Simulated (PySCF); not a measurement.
These compounds are isomers of formula C5H7N.

A. SMILES C(=N\[H])/[C@]12C[C@H]1C2
B. `C=C(C)CC#N`
C. `C=CC(=C)N=C`

Spectrum 1. ¹³C{¹H} NMR (computed): δ 167.0 (C), 155.8 (CH2), 142.2 (CH), 125.4 (CH2), 103.2 (CH2).

Spectrum 2. ¹³C{¹H} NMR (computed): δ 176.1 (CH), 34.5 (CH2), 16.7 (C), 16.0 (CH).

Spectrum 3. ¹³C{¹H} NMR (computed): δ 145.6 (C), 124.3 (CH2), 121.9 (C), 28.3 (CH2), 23.4 (CH3).

Calculated, not measured (PySCF 2.14.0 with density-fitted response routines): shielding tensors at PBE0/pcSseg-1 (GIAO), couplings computed with B3LYP/pcJ-1 (spin–dipole term left out of most H,H and C,H couplings), geometry from PBE0-D3(BJ)/def2-SVP. Averaged over atoms made equivalent by symmetry, fast rotation or ring inversion, relativity neglected, no solvent model, single conformer.

Referencing at the same level of theory: ¹³C vs TMS. Shifts are as computed. Against solution values, carbons near 30 ppm lie about +2 ppm off and those near 130 ppm about +5 ppm. Of 1211 compounds with measured shifts, 218 miss one by over three times the rms of a fit or turn the order of signals round; such compounds aren't used in these exercises.

Which spectrum belongs to which compound?

## Answers

1–C, 2–A, 3–B.

- Spectrum 1 (C): 5 ¹³C signals; δC 142.2 is an alkene CH; δC 125.4 is a terminal =CH2 carbon.
- Spectrum 2 (A): 4 ¹³C signals; δC 34.5 is a three-membered-ring carbon; δC 16.7 is a three-membered-ring carbon.
- Spectrum 3 (B): 5 ¹³C signals; δC 145.6 is a fully substituted alkene carbon; δC 124.3 is a terminal =CH2 carbon.

Wall time of the runs with 13 atoms in the input: PBE0/pcSseg-1 NMR shielding (3 runs), 11 to 16 s each; B3LYP/pcJ-1 indirect spin-spin coupling (3 runs), 26 to 35 s each. They ran on one thread of Arm Neoverse V1 or Intel Xeon Platinum 8488C (where recorded). Each time covers all that its run computed. Some hosts were shared, so the times are rough.
